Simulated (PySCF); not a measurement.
Lewis adducts of Al(F)3. Isolated molecules, 0 K electronic values unless said otherwise. One relaxed conformer stands for each flexible species; it need not be the lowest. Strings in code marks are SMILES.

Calculation: PBE-D3(BJ)/def2-TZVP // B3LYP-D3(BJ)/def2-SVP in PySCF. All candidates: neutral, multiplicity 1. 

The HOMO comes out as -6.07 eV and the dipole moment is 1.75 D. The HOMO–LUMO gap comes out as 6.26 eV.

### Question
Name which member has these values.
A. `CN(C)C`
B. `c1ccncc1`
C. [Al(F)3(CH3CN)]
D. `N`

### Answer
D, `N`. The others give `c1ccncc1`: -5.84 eV, 2.16 D, 4.04 eV; [Al(F)3(CH3CN)]: -7.93 eV, 9.67 D, 5.46 eV; `CN(C)C`: -4.74 eV, 0.34 D, 5.10 eV
